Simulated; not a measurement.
## Worked example: correlation energy of HAlGa, doublet

Geometry: a point of a stretch scan, not a stationary point.

```yaml
atoms:
  - { symbol: Al, position_ang: [0.0000, 0.0000, 0.1604] }
  - { symbol: Ga, position_ang: [0.0000, 0.0000, -1.9426] }
  - { symbol: H, position_ang: [0.0000, 0.0000, 1.7822] }
```

Basis 6-31G (Cartesian d functions). Only valence electrons are correlated (noble-gas cores and the filled d shells of p-block atoms frozen), which leaves 7 electrons in 25 orbitals. Prefix R: restricted or restricted open-shell reference. No spin–orbit coupling is included, and no scalar relativity.

Full CI is exact within this basis and frozen core; it isn't the basis-set limit.

Runs differ by some tens of microhartree through their thresholds and, for an open shell, their frozen cores, so steps under 0.03 kcal/mol mean nothing.

| level | total energy (hartree) |
| --- | --- |
| RHF | -2165.271667 |
| RMP2 | -2165.325382 |
| RCCSD | -2165.350674 |
| RCCSD(T) | -2165.352540 |
| RCCSDT | -2165.353462 |
| RCCSDT(Q) | -2165.353605 |
| full CI | -2165.353666 |

Q: What is the correlation energy at full CI, and what share of it do RMP2 and RCCSDT recover?

A: E(corr) = -2165.353666 − (-2165.271667) = -0.081999 hartree = -2.231 eV. RMP2: -0.053715 / -0.081999 = 65.51 %. RCCSDT: -0.081795 / -0.081999 = 99.75 %.

Q: By how many kcal/mol does RCCSD(T) miss full CI (1 hartree = 627.509 kcal/mol), and which steps make up the rest?

A: -2165.352540 − (-2165.353666) = 0.001126 hartree = 0.71 kcal/mol. Steps: RCCSDT − RCCSD(T) = -0.58, RCCSDT(Q) − RCCSDT = -0.09, full CI − RCCSDT(Q) = -0.04 kcal/mol. That is within 1 kcal/mol of the reference in this basis, which itself misses far more of the correlation at the basis-set limit.

Timing: 22 timed runs behind this (inputs of 3 atoms) took 2.4 s to 1.8 min of wall time each (median 9.3 s), on one thread of Arm Neoverse V2. For example: CCSD(T)/6-31G (2 runs), 9 to 15 s each; CCSDT(Q)/6-31G (2 runs), 11 to 29 s each. Launch command: `dft run in.yaml --threads 1 --pin off --events-out ev --progress --plain --max-ram 2393MiB`. This isn't a like-for-like benchmark. The hosts were shared, so the times are rough. The program was a development build.
